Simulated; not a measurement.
Basis-set extrapolation for `N=C(F)CCl` (PBE0-D4/def2-TZVP geometry, frozen core, the Gaussian-basis code of the program). Multiplicity 1, RHF reference.

```
                      def2-TZVPP   def2-QZVPP
                 HF  -690.966623  -690.989616
    MP2 correlation    -0.961318    -1.040411
CCSD(T) correlation    -1.033300      not run
```

Energies in hartree. Use E(X) = E(∞) + A·exp(−7.88·√X) for Hartree–Fock and E(X) = E(∞) + B·X^(−2.97) for correlation, with X = 3 and 4, and add CCSD(T) minus MP2 of the smaller set to the MP2 limit.

Task: What is the CCSD(T) energy at the basis-set limit?

Result: HF limit: -690.989616 + (-0.022993) × 0.13774 = -690.99278. MP2 limit: -1.040411 + (-0.079093) × 0.74074 = -1.09900. Higher-order term: -1.033300 − (-0.961318) = -0.07198. Total: -692.16376 hartree, 4.46 eV below CCSD(T)/def2-TZVPP.

Wall-clock times of runs on this molecule (8 atoms): PBE0-D4/def2-TZVPP single point, 3.8 s; PBE0-D4/def2-TZVP vibrational analysis, 2.4 min. They ran on 2 threads of Arm Neoverse V1. The hosts were shared with other jobs. The program was a development build.
